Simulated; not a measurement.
Two isomers of C3H8OS: A = `OCCCS`, B = `COCSC`.

Isolated molecules relaxed with PBE0-D4/def2-TZVP; ΔE leaves out vibrations. CCSD(T)/CBS adds triple-zeta CCSD(T) − MP2 to the extrapolated MP2 energy (def2 sets, frozen cores). Functionals use def2-TZVPP. B3LYP here is the variant with VWN-RPA as its local correlation; programs differ in this. One conformer a species, not always the lowest.

(1) Which isomer does CCSD(T)/CBS put lower? Give the gap. (An estimate is asked.)

(2) Give E(B) − E(A) in kJ/mol with HF/def2-TZVPP, B3LYP-D4, MP2/def2-TZVPP, PBE-D4, B2PLYP, CCSD(T)/def2-TZVPP, CCSD/def2-TZVPP. (An estimate is asked.)

Largest T1 diagnostic: 0.011.

Answers

(1) The program gave: A, by 38.5 kJ/mol.

(2) The program gave: HF/def2-TZVPP 38.1, B3LYP-D4 26.1, MP2/def2-TZVPP 38.9, PBE-D4 25.4, B2PLYP 31.7, CCSD(T)/def2-TZVPP 38.4, CCSD/def2-TZVPP 41.1. None reverses the order clearly.

From PBE to PBE0 (25 % exact exchange), in def2-TZVPP and without D4, E(B) − E(A) moves by +6.8 kJ/mol.

Wall times of runs on species here (13 atoms): PBE-D4/def2-TZVPP single point (2 runs), 2.4 to 2.9 s each; CCSD(T)/def2-TZVPP single point (2 runs), 3.4 to 4.4 min each. They ran on 4 threads of Arm Neoverse V1 or Arm Neoverse V2. The hosts were shared, and the program was a development build.
